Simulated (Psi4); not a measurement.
# [C3H3]− (SMILES [C-]#CC), run twice

Aim: the energy of [C3H3]− at MP2/6-31G (DKH2, fitted SCF, ddPCM dichloromethane).

The results are computed with Psi4 1.11.

### 1 The system as given

[C3H3]− has 6 atoms, charge -1, and is taken as a singlet. SMILES: `[C-]#CC`. The coordinates come from a GFN2-xTB relaxation.

Bond lengths: C1–C2 1.228 Å, C2–C3 1.492 Å, C3–H4 1.108 Å, C3–H5 1.108 Å, C3–H6 1.108 Å. Angles: C1–C2–C3 179.7°, C2–C3–H4 112.2°, C2–C3–H5 112.2°, C2–C3–H6 112.2°, H4–C3–H5 106.6°, H4–C3–H6 106.6°, H5–C3–H6 106.6°.

### 2 The input as first written

calc.inp reads:

```
memory 1600 MB

molecule mol {
  -1 1
  C      0.201240    -1.998200     0.964310
  C      0.087170    -0.896470     0.432920
  C     -0.044280     0.441560    -0.213210
  H     -0.895410     0.483420    -0.921810
  H      0.860510     0.720060    -0.789080
  H     -0.209240     1.249630     0.526870
  units angstrom
  symmetry c1
}

set globals {
  reference rhf
  scf_type df
  freeze_core true
  mp2_type conv
  docc [13]
  relativistic dkh
  dkh_order 2
  ddx true
  ddx_model pcm
  ddx_solvent dichloromethane
  ddx_radii_set uff
}

energy("mp2/6-31G")
```

Run with:

```
psi4 calc.inp calc.out -n 1
```

calc.out:

```text
Psi4 1.11 release

Relativistic analytic gradients are not implemented yet, re-routing to finite differences.
  PCM or DDX continuum solvation does not make use of molecular symmetry: further calculations in C1 point group.

   => Loading Basis Set <=

    Name: 6-31G
    Role: ORBITAL
    Keyword: BASIS

RuntimeError:
Fatal Error: Got 13 alpha electrons, expected 11.
DOCC and SOCC must specify the occupation of all electrons or none.

Printing out the relevant lines from the Psithon --> Python processed input file:
    core.set_global_option("DKH_ORDER", 2)
    core.set_global_option("DDX", "true")
    core.set_global_option("DDX_MODEL", "pcm")
    core.set_global_option("DDX_SOLVENT", "dichloromethane")
    core.set_global_option("DDX_RADII_SET", "uff")
--> energy("mp2/6-31G")

!----------------------------------------------------------------------------------!
!                                                                                  !
! Fatal Error: Got 13 alpha electrons, expected 11.                                !
! DOCC and SOCC must specify the occupation of all electrons or none.              !
!                                                                                  !
!----------------------------------------------------------------------------------!

    Psi4 run time: 0:00:00.17
```

Wall time 1.8 s (1 thread of Intel Xeon Platinum 8259CL at 2.50GHz (Skylake/Cascade Lake), shared host); peak memory 0.14 GiB.

### 3 Diagnosis

The program refused the input.

The telling line is `Fatal Error: Got 13 alpha electrons, expected 11.`. What is wrong: the orbital occupation or active space doesn't match the electron count or the lowest state. To mend it: docc at its default in place of (13).

### 4 Second attempt

input.inp reads:

```
memory 1600 mb

molecule {
  -1 1
  C      0.201240    -1.998200     0.964310
  C      0.087170    -0.896470     0.432920
  C     -0.044280     0.441560    -0.213210
  H     -0.895410     0.483420    -0.921810
  H      0.860510     0.720060    -0.789080
  H     -0.209240     1.249630     0.526870
  symmetry c1
}

set {
  reference rhf
  scf_type df
  freeze_core true
  mp2_type conv
  print 2
  relativistic dkh
  dkh_order 2
  ddx true
  ddx_model pcm
  ddx_solvent dichloromethane
  ddx_radii_set uff
}

energy_value = energy("mp2/6-31G")
```

Run with:

```
psi4 -i input.inp -o input.out -n 1
```

input.out:

```text
Psi4 1.11 release

Relativistic analytic gradients are not implemented yet, re-routing to finite differences.
  PCM or DDX continuum solvation does not make use of molecular symmetry: further calculations in C1 point group.

   => Loading Basis Set <=

    Name: 6-31G
    Role: ORBITAL
    Keyword: BASIS

         ---------------------------------------------------------
                                   SCF
                              RHF Reference
                        1 Threads,   1525 MiB Core
         ---------------------------------------------------------

  ==> Geometry <==

    Molecular point group: c1
    Full point group: C1

    Geometry (in Angstrom), charge = -1, multiplicity = 1:

[... 191 lines left out ...]
   @DF-RHF iter   1:  -115.21325985585800   -1.04814e+00   1.13713e-02 DIIS/ADIIS
[... 2 lines left out ...]
   @DF-RHF iter   4:  -115.31487398023162   -6.55640e-04   4.78591e-04 DIIS/ADIIS
[... 2 lines left out ...]
   @DF-RHF iter   7:  -115.31504387630309   -1.45697e-07   4.58770e-06 DIIS
[... 2 lines left out ...]
   @DF-RHF iter  10:  -115.31504389531707   -1.80194e-11   9.80103e-09 DIIS
[... 31 lines left out ...]
  @DF-RHF Final Energy:  -115.31504389531707
[... 5 lines left out ...]
    Two-Electron Energy =                  95.6147337776500592
[... 16 lines left out ...]
 Dipole X            :          0.1599062           -0.4222734           -0.2623673
[... 28 lines left out ...]
 OEINTS: Overlap, kinetic, potential, dipole, and quadrupole integrals
[... 51 lines left out ...]
  E_CONVERGENCE                 => 1e-06           !
[... 18 lines left out ...]
  MBIS_D_CONVERGENCE            => (empty)
[... 50 lines left out ...]
  R_CONVERGENCE                 => (empty)
[... 277 lines left out ...]
	aVirEvals[5]:     0.45432715723589
	aVirEvals[6]:     0.61492397866608
	aVirEvals[7]:     0.72269179419449
	aVirEvals[8]:     0.82480620095701
	aVirEvals[9]:     0.82555461685739
	aVirEvals[10]:     0.93944035683322
	aVirEvals[11]:     0.94016666513690
	aVirEvals[12]:     0.99348877426257
	aVirEvals[13]:     1.06279226043070
	aVirEvals[14]:     1.06293922161352
	aVirEvals[15]:     1.14370785300952
	aVirEvals[16]:     1.22467329038854
	aVirEvals[17]:     1.22518218558208
	aVirEvals[18]:     1.24904408439663
	aVirEvals[19]:     1.38074238208038
	aVirEvals[20]:     1.64517221580236
	aVirEvals[21]:     1.79268702638070

	Computing MP2 energy using SCF MOs (Canonical MP2)...
	==============================================================================
	Nuclear Repulsion Energy (a.u.)    :    52.04654073374597
	SCF Energy (a.u.)                  :  -115.31504389531707
	REF Energy (a.u.)                  :  -115.31504389531707
	Alpha-Alpha Contribution (a.u.)    :    -0.03134700422670
	Alpha-Beta Contribution (a.u.)     :    -0.20221466503433
	Beta-Beta Contribution (a.u.)      :    -0.03134700422670
	Scaled_SS Correlation Energy (a.u.):    -0.02089800281780
	Scaled_OS Correlation Energy (a.u.):    -0.24265759804120
	SCS-MP2 Total Energy (a.u.)        :  -115.57859949617608
	SOS-MP2 Total Energy (a.u.)        :  -115.57792295986171
	SCSN-MP2 Total Energy (a.u.)       :  -115.42538535019506
	SCS-MP2-VDW Total Energy (a.u.)    :  -115.60522567078773
	SOS-PI-MP2 Total Energy (a.u.)     :  -115.59814442636514
	MP2 Correlation Energy (a.u.)      :    -0.26490867348774
	MP2 Total Energy (a.u.)            :  -115.57995256880481
	==============================================================================

	total time  =          1 seconds =       0.02 minutes

    Psi4 run time: 0:00:05.77
```

Run time: 7.5 s. Hardware: 1 thread of Intel Xeon Platinum 8259CL at 2.50GHz (Skylake/Cascade Lake), shared host; peak memory 0.21 GiB.

### 5 What came out

Level: MP2/6-31G (DKH2, fitted SCF, ddPCM dichloromethane).

| quantity | value |
| --- | --- |
| total energy | -115.57995 Eh |
| HOMO energy (Hartree–Fock orbitals) | -7.31 eV |
| LUMO energy (Hartree–Fock orbitals) | 7.63 eV |
| HOMO–LUMO gap (Hartree–Fock orbitals) | 14.94 eV |
| correlation energy (3 core orbitals frozen) | -264.9 mEh |
| solvent term in the energy | -275.3 kJ/mol |
